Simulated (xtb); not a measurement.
xtb input:

```bash
xtb mol.xyz --gfnff --opt tight --chrg 0 --uhf 0
```
mol.xyz:
```
2

Al    -0.00000000    -0.00000000    -0.11870982
H      0.00000000     0.00000000     1.54322771
```

Which total energy does the run end on?

-0.09064 Eh (GFN-FF).
